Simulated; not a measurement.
**Cost against result**

Saddle point of C2H5FO2, closed shell (C₂H₄O₂ (CC(=O)O) + HF → C₂H₄O₂ (CC(=O)O) + HF; bonds formed: H1–F7, O5–H6; bonds broken: H1–O2, H6–F7), PBE0-D4/def2-TZVP structure:

```xyz
10
angstrom
H -1.6616 -0.5992 -0.5941
O -0.9164 -0.8338 0.2130
C 0.0112 0.0127 0.0331
C 1.2059 -0.0202 0.9105
O -0.0506 0.8735 -0.8970
H -1.0263 0.6538 -1.4092
F -2.1009 0.0344 -1.5820
H 1.6031 0.9844 1.0432
H 1.9718 -0.6246 0.4168
H 0.9639 -0.4811 1.8655
```

Barriers are electronic and count from the start structure reached by relaxing down the imaginary mode.

Program: an electronic-structure code. Basis: as named in each row. Cores are frozen in the correlated methods. B3LYP uses VWN-RPA correlation. Extrapolation: Hartree–Fock as exp(−7.88 √X), correlation as X^−2.97.

Times are rough, for one single point on 4 threads of a shared host (Arm Neoverse V1).

The estimate by CCSD(T) at an estimated basis limit (MP2 extrapolated from triple and quadruple zeta, plus CCSD(T) − MP2 in triple zeta) is 9.48 kcal/mol.

```tsv
method	basis	time (s)	barrier (kcal/mol)	method less estimate
HF	STO-3G	under 1	13.58	4.10
PBE-D4	STO-3G	under 1	-23.43	-32.92
SPW92	def2-SVP	under 1	-2.76	-12.25
B3LYP-D4	6-31G	under 1	6.57	-2.91
PBE-D4	def2-SVP	under 1	2.98	-6.51
PBE0-D4	def2-SVP	under 1	5.66	-3.83
SPW92	def2-TZVPP	under 1	-1.13	-10.61
PBE-D4	def2-TZVPP	1	4.49	-5.00
BLYP-D4	def2-TZVPP	1	6.60	-2.89
B3LYP-D4	def2-TZVPP	2	7.96	-1.52
BHLYP-D4	def2-TZVPP	2	10.56	1.08
PBE0-D4	def2-TZVPP	2	6.68	-2.80
CAM-B3LYP-D4	def2-TZVPP	2	7.37	-2.11
wB97M-V	def2-SVP	3	7.36	-2.12
r2SCAN-D4	def2-TZVPP	3	5.44	-4.04
r2SCAN0-D4	def2-TZVPP	3	7.18	-2.30
B2PLYP	def2-TZVPP	4	8.52	-0.97
PBE-QIDH	def2-TZVPP	4	8.12	-1.37
RPA on PBE	def2-TZVPP	4	8.45	-1.04
CCSD(T)	def2-SVP	4	10.23	0.75
wB97X-V	def2-TZVPP	6	8.11	-1.37
B97M-V	def2-TZVPP	6	9.57	0.08
wB97M-V	def2-TZVPP	6	8.60	-0.88
MP2	def2-QZVPP	20	8.69	-0.79
CCSD(T)	def2-TZVPP	130	9.27	-0.21
```

All methods are single points on the PBE0-D4 structures; a negative value means that the method puts the saddle structure below the start.

The T1 diagnostic stays at or below 0.016.
